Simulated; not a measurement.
Species: C2HClF2 (charge 0, singlet). SMILES: FC(F)=CCl
Geometry: optimised at B3LYP-D3(BJ)/def2-TZVP.

Wanted: enthalpy of formation at 298 K, in kcal/mol. Terms: valence correlation only; 6-31G* and kin with 6d, 5d where marked; no spin-orbit coupling; non-relativistic; UHF or UKS for open shells; no dispersion term unless named. Ab initio and DFT rows: single points at B3LYP-D3(BJ) geometries, with unscaled harmonic terms from B3LYP/6-31G* at its own minima, enthalpies of formation by atomisation with measured atoms.

```tsv
species	coefficient	E at MP2/6-31G*, Eh	E at PBE/def2-TZVPD, Eh	H(298 K) - E, kcal/mol
FC(F)=CCl	+1	-735.34981	-736.33097	21.20
C atom	-2	-37.73297	-37.79605	-
Cl atom	-1	-459.55243	-459.95933	-
F atom	-2	-99.48727	-99.67049	-
H atom	-1	-0.49823	-0.49962	-
```

The atoms take no thermal term, since their enthalpies of formation at 0 K are used: the result is the sum of coefficient times E, plus the molecule's thermal term, plus number times (enthalpy of formation minus H(298) - H(0)) over the atoms. Measured values of the atoms (G2/97 table in ASE), kcal/mol:

| atom | number | enthalpy of formation of the gas at 0 K | H(298) - H(0) of the element's standard state |
|---|---|---|---|
| C | 2 | 169.98 | 0.25 |
| Cl | 1 | 28.59 | 1.10 |
| F | 2 | 18.47 | 1.05 |
| H | 1 | 51.63 | 1.01 |

Measured values: CRC Handbook, as tabulated in the package chemicals; they hold spin-orbit and core effects, anharmonicity. For FC(F)=CCl (enthalpy of formation at 298 K) the tabulated value and CCSD(T)/CBS(cc-pV(T+d)Z,cc-pV(Q+d)Z) part by 8.4 kcal/mol: another conformer or state, missing terms or a fault of the table's entry are possible.  Value to compare with, the measured value: -75.4 kcal/mol. 1 Eh = 627.5095 kcal/mol.

Question: Work the quantity out at each level, and compare with the measured value.

Answer: 
- MP2/6-31G*: the sum of coefficient times E is -0.85867 Eh, or -538.82 kcal/mol; the thermal terms add 21.20; the atoms' measured terms add 452.41. Result: -65.2 kcal/mol. Its error against the measured value is 10.2 kcal/mol.
- PBE/def2-TZVPD: the sum of coefficient times E is -0.93894 Eh, or -589.19 kcal/mol; the thermal terms add 21.20; the atoms' measured terms add 452.41. Result: -115.6 kcal/mol. Its error against the measured value is -40.2 kcal/mol.
